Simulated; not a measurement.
## GaH3⁺, doublet: breathe scan

Starting geometry (PBE0/def2-TZVP stationary point for this spin, not checked as a minimum):

```csv
atom,x (Å),y (Å),z (Å)
Ga,0.0000,0.0253,0.0000
H,0.0000,-2.0473,0.0000
H,0.0000,0.1474,-1.5272
H,0.0000,0.1474,1.5272
```

From there all distances are scaled together; atoms are numbered as listed. Energies are in kcal/mol, counted from the starting geometry at the same level.

Basis aug-cc-pVDZ. Correlated methods freeze the noble-gas cores and the filled d shells of p-block atoms. Active spaces: valence = (5e, 7o) chosen from the atoms' valence shells. No spin–orbit coupling is included, and no scalar relativity.

Runs in a small pair space aren't shown, since their orbitals change along the scan.

Full CI is exact within this basis and frozen core; it isn't the basis-set limit.

| scale of all distances | CASSCF (valence space) |
| --- | --- |
| 0.876 | 26.6 |
| 1.000 | 0.0 |
| 1.127 | 5.5 |
| 1.284 | 27.7 |
| 1.482 | 52.6 |
| 1.737 | 62.9 |
| 2.015 | 63.8 |
| 2.365 | 64.1 |

Estimate the full CI curve in aug-cc-pVDZ from this one, knowing how CASSCF (valence space) errs.

The computed full CI values, in kcal/mol from the starting point, and the error of CASSCF (valence space) against them:
| scale of all distances | full CI | CASSCF (valence space) less full CI |
| --- | --- | --- |
| 0.876 | 24.3 | 2.3 |
| 1.000 | 0.0 | 0.0 |
| 1.127 | 8.2 | -2.7 |
| 1.284 | 34.0 | -6.3 |
| 1.482 | 64.1 | -11.5 |
| 1.737 | 79.7 | -16.8 |
| 2.015 | 82.8 | -19.0 |
| 2.365 | 84.0 | -19.9 |

CASSCF lacks dynamic correlation, of which the bound molecule has more, so its curve rises 19.9 kcal/mol too little out to 2.365.

These errors take the starting point as zero, where CASSCF (valence space) itself lies 21.3 kcal/mol above full CI in total energy. In total energy its miss is smallest, 1.4 kcal/mol, at 2.365 and largest, 23.6 kcal/mol, at 0.876. So where the relative error is largest, the method lies nearer the reference than at the start.

Timing: 175 timed runs behind this (inputs of 4 atoms; 2 unconverged or failed) lasted 0.69 s to 3.7 min of wall time each (median 3.9 s), on one thread of Arm Neoverse V2. Among them: PBE/aug-cc-pVDZ (8 runs), 1.4 to 12 s each; PBE0/aug-cc-pVDZ (8 runs), 1.9 to 8 s each. Launch command: `dft run in.yaml --threads 1 --pin off --events-out ev --progress --plain --max-ram 2393MiB`. Each time covers all that its run computed. The hosts were shared, and the program was a development build.
